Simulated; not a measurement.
Born–Oppenheimer molecular dynamics of AlClFH (4 atoms, charge 0, multiplicity 1). It starts at the highest image of a converged band. Of that band: Neighbouring images differ by up to 1.3 eV, so the band resolves the path poorly. A vibrational analysis at the climbing image gives one clearly imaginary mode, 1063i cm⁻¹: a first-order saddle point.

All numbers below come from an electronic-structure code, RKS B3LYP-D4/def2-TZVP.

```
ensemble                      : NVE (velocity Verlet)
time step                     : 0.5 fs
steps asked                   : 200
starting velocities drawn for : 300 K
seed                          : 9653
```

First frame:

```xyz
4
Properties=species:S:1:pos:R:3
Al 0.234 0.000 -0.520
Cl 1.244 0.000 1.785
H 1.771 0.000 0.191
F -1.413 0.000 -0.397
```

How far do the bonds stretch over the last three quarters of this one trajectory? (Pairs bonded in most of those frames.)


| bond | mean (Å) | spread (Å) | shortest | longest |
| --- | --- | --- | --- | --- |
| Al1–Cl2 | 2.187 | 0.169 | 1.91 | 2.45 |
| Al1–H3 | 1.741 | 0.153 | 1.44 | 2.06 |
| Al1–F4 | 1.665 | 0.036 | 1.60 | 1.73 |

Mean temperature of the second half: 5564 K. The conserved energy stayed within 0.64 meV per atom of its start (net change -0.088 meV per atom), so the integration is sound. The kinetic energy rose, since the run started high on the potential surface and went downhill. A run of 0.1 ps of so small a system gives no equilibrium averages. The orbitals stay closed-shell, which can raise the energy where a bond breaks towards radicals; this wasn't checked here.

Run time: 2.5 min on 4 threads of Arm Neoverse V1 (shared host), peak memory 0.2 GiB.
